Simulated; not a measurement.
**Volume per atom (Å³)**

A. Si (diamond, Fd-3m)
B. Si (guest-free clathrate with empty cages, Fd-3m)

Computed with an electronic-structure code (plane waves, PAW), the program's default PAW set. Each column's cells are at rest at that level. Cells are local rest points, mostly with their start's symmetry. Larger cells are relaxed from a start prepared with the learned potential CHGNet, on a coarser mesh till forces fall under 0.03 eV/Å, which some starts already meet.

```
cell    PBE  r2SCAN (own geometry)
----  -----  ---------------------
A     20.46                    ___
B     23.54                  23.31
```

**Question.** What belongs in the gaps?

**Answer.** 
- A, r2SCAN (own geometry): 20.17

The program is a code for electronic structure.
